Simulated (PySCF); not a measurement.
Structure problem from calculated spectra and properties.

Formula: C3H8S.

| Property | Result |
| --- | --- |
| Dipole | 1.73 D [PBE0/def2-SVPD] |
| Triplet | lowest triplet excitation (Tamm–Dancoff): 5.04 eV [TDA PBE0/def2-SVPD] |
| Valence photoelectron | vertical ionisation energy: 8.50 eV [ΔSCF PBE0/def2-SVPD] |
| 13C NMR | chemical shifts (computed TMS as zero) by class: 37.0 (1 C), 19.2 (1 C), 15.7 (1 C) ppm [GIAO PBE/pcSseg-2] |
| 1H NMR | chemical shifts (computed TMS as zero) by class: 2.55 (2 H), 2.10 (3 H), 1.22 (3 H) ppm [GIAO PBE/pcSseg-2] |
| Rotational structure | rotational constants A, B, C: 9.708, 3.891, 3.184 GHz [PBE0-D3(BJ)/def2-SVP] |
| UV, strongest line | among the 10 lowest singlet transitions: S8 at 7.77 eV (160 nm, f = 0.062) [TDDFT PBE0/def2-SVPD] |
| UV, first state | lowest singlet excitation: 5.48 eV (226 nm, f = 0.000) [TDDFT PBE0/def2-SVPD] |

Electronic properties: PySCF, gas phase, density fitting. Levels stand in brackets. Geometry: PBE0-D3(BJ)/def2-SVP, one conformer, isolated molecule. NMR values are class means; diastereotopic atoms form classes of their own.

Problem. Give a SMILES that accounts for the data.

Solution. Numbering: `[CH3:1][CH2:2][S:3][CH3:4]`. Its formula, C3H8S, gives 0 degrees of unsaturation, so no ring and no π bond. 3 carbons fall into 3 classes; from least to most shielded: sp3 carbon bound to sulfur [C2] (37.0 ppm), S-methyl carbon [C4] (19.2 ppm), methyl carbon [C1] (15.7 ppm). Hydrogen classes from least to most shielded: 2 H on an sp3 carbon bound to sulfur, C2 (2.55 ppm), 3 H on an S-methyl carbon, C4 (2.10 ppm, a mean of values up to 0.8 ppm apart in this geometry), 3 H on a methyl carbon, C1 (1.22 ppm, a mean of values up to 0.6 ppm apart in this geometry). The first electron is taken from the HOMO, whose largest Löwdin shares are 0.70 on the sulfide sulfur, 0.10 on the S-methyl carbon and 0.09 on the sp3 carbon bound to sulfur. The optimised geometry has point group C1 and is an asymmetric top. Structure: ethyl methyl sulfide (`CCSC`). Computed isomers that give other values at the same levels: `CC(C)S` (rotational constant A: 7.894 GHz; this holds for the one conformer computed); `CCCS` (C3H8S) (rotational constant A: 24.087 GHz; this holds for the one conformer computed). The assignments are read from this structure; whether some other isomer fits the data as well wasn't checked.

The values belong to the conformer `[CH3:1][CH2:2][S:3][CH3:4]`: C1–C2–S3–C4 -70°.

Wall time of the runs with 12 atoms in the input: PBE0-D3(BJ)/def2-SVP geometry optimisation (3 runs), 12 to 24 s each; TDDFT PBE0/def2-SVPD, 23 s; PBE/pcSseg-2 NMR shielding, 37 s. They ran on one thread of Arm Neoverse V1 (where recorded). This isn't a like-for-like benchmark. Some hosts were shared with other jobs, which can slow a run.
